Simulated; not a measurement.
C5H8 can be A, `CC=C=CC`, or B, `C=C/C=C\C`.

Isolated molecules relaxed with PBE0-D4/def2-TZVP; ΔE leaves out vibrations. CBS: MP2 limit from def2 TZ/QZ plus the TZ coupled-cluster correction, frozen cores. DFT in def2-TZVPP. B3LYP here is the variant with VWN-RPA as its local correlation; programs differ in this. Each species was taken in one conformer, which may not be the lowest.

Question: Which isomer does CCSD(T)/CBS put lower? Give the gap. (Best estimate.)

Answer: Computed: B, by 12.6 kcal/mol.

Question: Give E(B) − E(A) in kcal/mol with CCSD(T)/def2-TZVPP, B3LYP, r2SCAN-D4, B3LYP-D4, LDA (SPW92), PBE0-D4, ωB97M-V. (Best estimate.)

Answer: Computed: CCSD(T)/def2-TZVPP -12.4, B3LYP -10.9, r2SCAN-D4 -11.2, B3LYP-D4 -11.6, LDA (SPW92) -10.7, PBE0-D4 -11.0, ωB97M-V -10.7. None reverses the order clearly.

Question: Does the order hold for the free energy at 298.15 K (harmonic terms from PBE0-D4)? (Best estimate.)

Answer: Computed: Yes: G(B) − G(A) = -12.1 kcal/mol, for one conformer each.

Largest T1 diagnostic: 0.011.

From BLYP to BHLYP (50 % exact exchange), in def2-TZVPP and without D4, E(B) − E(A) moves by −1.4 kcal/mol. Leaving LDA and LC-ωPBE aside and taking each functional with its dispersion term where it has one, the values, not all of them listed here, spread over 1.6 kcal/mol, from BHLYP-D4 to PBE-D4.

Wall-clock times of runs on species here (13 atoms): LC-wPBE/def2-TZVPP single point (2 runs), 2 to 2.2 s each; BHLYP-D4/def2-TZVPP single point (2 runs), 2.2 to 2.4 s each; wB97M-V/def2-TZVPP single point (2 runs), 8.5 to 9 s each; CCSD(T)/def2-TZVPP single point (2 runs), 2.5 min each. They ran on 4 threads of Arm Neoverse V2. The hosts were shared with other jobs. The program was a development build.
